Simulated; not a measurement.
fcc Pb was calculated with PBE (PAW).

Run with plane-wave cutoff 500 eV, 12×12×1 k mesh (along the axes of the cell as run), Fermi–Dirac smearing 0.1 eV, scalar-relativistic PAW data made under PBE.

Task: What does this level give for the surface energy of the (210) face and work function of the (210) face?

Result: 
* **surface energy of the (210) face**: 0.36 J/m²
* **work function of the (210) face**: 3.82 eV

The slab of 10 atoms is relaxed and unreconstructed.

Spin–orbit coupling is not included; it can shift volumes and moduli of such heavy elements.

Computed values are for the static lattice.

The program is an electronic-structure code.
